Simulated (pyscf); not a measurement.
Elementary routes open to `[O]=[CH][OH]` + `[SiH4]` in the gas phase (singlet surface):
A. `[OH2]` + `[O]=[CH][SiH3]` (C–O, H–Si broken; H–O, C–Si formed)
B. `[O]=[CH][O][SiH3]` + `[H][H]` (H–O, H–Si broken; O–Si, H–H formed; Si binds the carbonyl O of the acid)
C. `[O]=[CH][O][SiH3]` + `[H][H]` (H–O, H–Si broken; O–Si, H–H formed; Si binds the hydroxyl O of the acid)
D. `[OH][CH2][O][SiH3]` (H–Si broken; C–H, O–Si formed)

Single points on ωB97X-D3(BJ)/def2-SVP structures (PySCF, gas phase).

**Question.** Rank the routes by free-energy barrier at 298 K, lowest first, for ωB97M-D3(BJ)/def2-TZVP energies (ideal gas, 1 atm, RRHO with modes under 100 cm⁻¹ raised to 100, one conformer, R ln 2 for chiral ones without a mode under 150 cm⁻¹).

**Answer.** B (1.67 eV), D (2.22 eV), C (2.32 eV), A (3.61 eV)

Route B is the fastest of these, ahead of the next by 0.54 eV. The most stable products are those shared by B and C (ΔG = -0.62 eV), so the fastest route also leads to the most stable products. At 1200 K B is still the fastest. A: On the product side the descent ends in a complex (not fully relaxed), 0.23 eV under the separated species and 2.84 eV under the saddle at ωB97X-D3(BJ)/def2-TZVP. D: On the product side the descent ends in a point that may be a rotor saddle (no frequency run), 0.09 eV over the lowest minimum found and 2.71 eV under the saddle at ωB97X-D3(BJ)/def2-TZVP. Only these routes are compared; each barrier is that of the saddle found, and lower ones may exist.
